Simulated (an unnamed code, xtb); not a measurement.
Breaking the C1–O2 bond in CH2O (SMILES C=O) (multiplicity 1 held, fragments rigid). Energies count from the point at 1.199 Å.
Geometry at that point (charge 0, multiplicity 1):
```
atom    x (Å)    y (Å)    z (Å)
----  -------  -------  -------
C     -0.5167   0.0983   0.0005
O      0.6610  -0.1258  -0.0006
H     -1.2694  -0.7141   0.0007
H     -0.9186   1.1303   0.0013
```

Unrestricted levels (U-) break spin symmetry where that is lower. Active spaces are followed from a long bond inwards. Levels need not reach the same state.

Correlated levels freeze the cores.

The values were computed with the unnamed code (Gaussian basis) for Hartree–Fock, density functionals and correlated methods; xtb for the GFN methods. Each number belongs to the level named beside it. The GFN methods have no spin term and hold the electronic entropy of 300 K.

Energies in kJ/mol.

```json
[
 {"R (Å)": "0.959", "GFN2-xTB": "404", "U-SCS-MP2/cc-pVDZ": "485", "U-CCSD/cc-pVDZ": "479", "FIC-NEVPT4(SD) on CASSCF(4,4)/cc-pVDZ": "488", "FIC-MRCISD on CASSCF(4,4)/cc-pVDZ": "481", "FIC-MRCISD+Q on CASSCF(4,4)/cc-pVDZ": "487"},
 {"R (Å)": "1.079", "GFN2-xTB": "70", "U-SCS-MP2/cc-pVDZ": "101", "U-CCSD/cc-pVDZ": "97", "FIC-NEVPT4(SD) on CASSCF(4,4)/cc-pVDZ": "103", "FIC-MRCISD on CASSCF(4,4)/cc-pVDZ": "101", "FIC-MRCISD+Q on CASSCF(4,4)/cc-pVDZ": "103"},
 {"R (Å)": "1.199", "GFN2-xTB": "0", "U-SCS-MP2/cc-pVDZ": "0", "U-CCSD/cc-pVDZ": "0", "FIC-NEVPT4(SD) on CASSCF(4,4)/cc-pVDZ": "0", "FIC-MRCISD on CASSCF(4,4)/cc-pVDZ": "0", "FIC-MRCISD+Q on CASSCF(4,4)/cc-pVDZ": "0"},
 {"R (Å)": "1.319", "GFN2-xTB": "51", "U-SCS-MP2/cc-pVDZ": "110", "U-CCSD/cc-pVDZ": "39", "FIC-NEVPT4(SD) on CASSCF(4,4)/cc-pVDZ": "30", "FIC-MRCISD on CASSCF(4,4)/cc-pVDZ": "31", "FIC-MRCISD+Q on CASSCF(4,4)/cc-pVDZ": "30"},
 {"R (Å)": "1.439", "GFN2-xTB": "154", "U-SCS-MP2/cc-pVDZ": "233", "U-CCSD/cc-pVDZ": "136", "FIC-NEVPT4(SD) on CASSCF(4,4)/cc-pVDZ": "116", "FIC-MRCISD on CASSCF(4,4)/cc-pVDZ": "118", "FIC-MRCISD+Q on CASSCF(4,4)/cc-pVDZ": "117"},
 {"R (Å)": "1.618", "GFN2-xTB": "339", "U-SCS-MP2/cc-pVDZ": "394", "U-CCSD/cc-pVDZ": "305", "FIC-NEVPT4(SD) on CASSCF(4,4)/cc-pVDZ": "270", "FIC-MRCISD on CASSCF(4,4)/cc-pVDZ": "274", "FIC-MRCISD+Q on CASSCF(4,4)/cc-pVDZ": "272"},
 {"R (Å)": "1.798", "GFN2-xTB": "520", "U-SCS-MP2/cc-pVDZ": "555", "U-CCSD/cc-pVDZ": "450", "FIC-NEVPT4(SD) on CASSCF(4,4)/cc-pVDZ": "412", "FIC-MRCISD on CASSCF(4,4)/cc-pVDZ": "415", "FIC-MRCISD+Q on CASSCF(4,4)/cc-pVDZ": "414"},
 {"R (Å)": "2.098", "GFN2-xTB": "770", "U-SCS-MP2/cc-pVDZ": "685", "U-CCSD/cc-pVDZ": "604", "FIC-NEVPT4(SD) on CASSCF(4,4)/cc-pVDZ": "577", "FIC-MRCISD on CASSCF(4,4)/cc-pVDZ": "579", "FIC-MRCISD+Q on CASSCF(4,4)/cc-pVDZ": "580"},
 {"R (Å)": "2.398", "GFN2-xTB": "939", "U-SCS-MP2/cc-pVDZ": "718", "U-CCSD/cc-pVDZ": "664", "FIC-NEVPT4(SD) on CASSCF(4,4)/cc-pVDZ": "656", "FIC-MRCISD on CASSCF(4,4)/cc-pVDZ": "656", "FIC-MRCISD+Q on CASSCF(4,4)/cc-pVDZ": "659"},
 {"R (Å)": "2.757", "GFN2-xTB": "1044", "U-SCS-MP2/cc-pVDZ": "728", "U-CCSD/cc-pVDZ": "683", "FIC-NEVPT4(SD) on CASSCF(4,4)/cc-pVDZ": "689", "FIC-MRCISD on CASSCF(4,4)/cc-pVDZ": "687", "FIC-MRCISD+Q on CASSCF(4,4)/cc-pVDZ": "693"},
 {"R (Å)": "3.237", "GFN2-xTB": "1085", "U-SCS-MP2/cc-pVDZ": "732", "U-CCSD/cc-pVDZ": "689", "FIC-NEVPT4(SD) on CASSCF(4,4)/cc-pVDZ": "701", "FIC-MRCISD on CASSCF(4,4)/cc-pVDZ": "699", "FIC-MRCISD+Q on CASSCF(4,4)/cc-pVDZ": "705"},
 {"R (Å)": "3.836", "GFN2-xTB": "1102", "U-SCS-MP2/cc-pVDZ": "734", "U-CCSD/cc-pVDZ": "691", "FIC-NEVPT4(SD) on CASSCF(4,4)/cc-pVDZ": "705", "FIC-MRCISD on CASSCF(4,4)/cc-pVDZ": "702", "FIC-MRCISD+Q on CASSCF(4,4)/cc-pVDZ": "708"}
]
```

Doubts at one or more of the structures used: a spin-contaminated determinant (U-SCS-MP2/cc-pVDZ, U-CCSD/cc-pVDZ); T1 above 0.05 (U-CCSD/cc-pVDZ); the program's own flag: large difference (U-CCSD/cc-pVDZ).

The unnamed code is an electronic-structure program.
